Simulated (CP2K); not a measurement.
# singlet C2F3O− at GFN1-xTB

Wanted: energy and forces of singlet C2F3O−. 

Program for the calculation: CP2K 2026.2.

2 further runs of the same task are left out: 1 that didn't finish, 1 set aside as unsound or not needed.

## (1) Starting point

C2F3O− has 6 atoms, charge -1, and is taken as a singlet. As SMILES of the parent species, `O=[C]C(F)(F)F`. Geometry: relaxed at GFN2-xTB. That shape belongs to the parent species and isn't relaxed for this state.

Bond lengths: O1–C2 1.174 Å, C2–C3 1.540 Å, C3–F4 1.328 Å, C3–F5 1.338 Å, C3–F6 1.335 Å. Angles: O1–C2–C3 128.0°, C2–C3–F4 112.2°, C2–C3–F5 111.2°, C2–C3–F6 109.7°, F4–C3–F5 107.5°, F4–C3–F6 107.8°, F5–C3–F6 108.3°.

## (2) Energy and gradient at GFN1-xTB

molecule.pdb reads:

```
HETATM    1 O    MOL A   1       0.442  -1.600   1.150  1.00  0.00           O
HETATM    2 C    MOL A   1      -0.250  -1.068   0.365  1.00  0.00           C
HETATM    3 C    MOL A   1      -0.088   0.337  -0.244  1.00  0.00           C
HETATM    4 F    MOL A   1      -0.931   0.550  -1.248  1.00  0.00           F
HETATM    5 F    MOL A   1       1.151   0.521  -0.713  1.00  0.00           F
HETATM    6 F    MOL A   1      -0.323   1.261   0.690  1.00  0.00           F
END
```

job.inp reads:

```
&GLOBAL
  PROJECT_NAME job
  RUN_TYPE ENERGY_FORCE
  PRINT_LEVEL MEDIUM
&END

&FORCE_EVAL
  METHOD Quickstep
  &DFT
    CHARGE -1
    &QS
      METHOD XTB
      EPS_DEFAULT 1.0E-10
      &XTB
        GFN_TYPE 1
        CHECK_ATOMIC_CHARGES F
      &END
    &END
    &POISSON
      PERIODIC NONE
      POISSON_SOLVER ANALYTIC
    &END
    &SCF
      SCF_GUESS ATOMIC
      EPS_SCF 1.0E-06
      MAX_SCF 150
      ADDED_MOS 8
      &DIAGONALIZATION
        ALGORITHM STANDARD
      &END
      &MIXING
        METHOD BROYDEN_MIXING
        ALPHA 0.4
        NBUFFER 8
      &END
      &SMEAR ON
        METHOD FERMI_DIRAC
        ELECTRONIC_TEMPERATURE [K] 300
      &END
    &END
    &PRINT
      &MOMENTS
        PERIODIC F
        REFERENCE COM
        MAX_MOMENT 1
      &END
      &MO ON
        ENERGIES T
        OCCUPATION_NUMBERS T
        NDIGITS 6
        &EACH
          QS_SCF 0
        &END
        ADD_LAST NUMERIC
      &END
      &HIRSHFELD OFF
      &END
    &END
  &END
  &SUBSYS
    &CELL
      ABC 18.1 18.9 18.4
      PERIODIC NONE
    &END
    &TOPOLOGY
      COORD_FILE_NAME molecule.pdb
      COORD_FILE_FORMAT PDB
      CONN_FILE_FORMAT OFF
      &CENTER_COORDINATES
      &END
    &END
  &END
  &PRINT
    &FORCES ON
    &END
  &END
&END
```

On the command line:

```sh
$ OMP_NUM_THREADS=1 cp2k.psmp -i job.inp > job.out 2>&1
```

Log:

```text
CP2K| version string:                                       CP2K version 2026.2
[...]
 GLOBAL| Method name                                                        CP2K
[...]
 GLOBAL| Run type                                                   ENERGY_FORCE
[...]
 *** WARNING in qs_environment.F:2210 :: More added MOs requested than     ***
 *** available. The full set of unoccupied MOs will be used. Use           ***
 *** 'ADDED_MOS -1' to always use all available MOs and to get rid of this ***
[...]
                             - Atoms:                                          6
[...]
                             - Spherical basis functions:                     24
[...]
 Number of electrons:                                                         36
[...]
     1 NoMix/Diag. 0.40E+00    0.0     1.26922396       -24.1490262300 -2.41E+01
[...]
    24 Broy./Diag. 0.40E+00    0.0     0.00000068       -24.4862243247  2.00E-06
  *** SCF run converged in    24 steps ***
[...]
  Fermi energy:                                                -0.03175484559727
[...]
 TB_DIPOLE| Moment [Debye]         -1.18087741       2.73910936      -2.26756229
 TB_DIPOLE| Derivative [a.u.]       0.00000000       0.00000000       0.00000000
[...]
 ENERGY| Total FORCE_EVAL ( QS ) energy [hartree]            -24.486223729519576
 FORCES| Atomic forces [hartree/bohr]
 FORCES|   Atom     x               y               z               |f|
 FORCES|      1  1.09435517E-01 -3.65639527E-02  9.82638455E-02   1.51554737E-01
 FORCES|      2 -1.51397284E-01  4.01510297E-03 -1.10428372E-01   1.87434479E-01
 FORCES|      3  3.31530763E-02 -3.43630739E-02  4.54687419E-02   6.59344660E-02
 FORCES|      4 -1.40152579E-02  7.26059919E-03 -1.84020579E-02   2.42441640E-02
 FORCES|      5  3.20006571E-02  2.39675990E-02 -2.58751890E-02   4.76236628E-02
 FORCES|      6 -9.17670884E-03  3.56837254E-02  1.09730315E-02   3.84440849E-02
 FORCES| Sum     2.46330734E-16 -2.98372438E-16  2.82759927E-16
 FORCES| Total atomic force                                       4.79226583E-16
[...]
```

Run time: 1.2 s. Hardware: 1 thread of Intel Xeon Platinum 8259CL at 2.50GHz (Skylake/Cascade Lake), shared host; peak memory 0.19 GiB.

## (3) What came out

Level: GFN1-xTB.

| quantity | value |
| --- | --- |
| total energy | -24.48622 Eh |
| HOMO energy | -1.74 eV |
| LUMO energy | -0.01 eV |
| HOMO–LUMO gap | 1.73 eV |
| dispersion energy | -3.31 kJ/mol |
| largest force on an atom | 9.638 eV/Å |
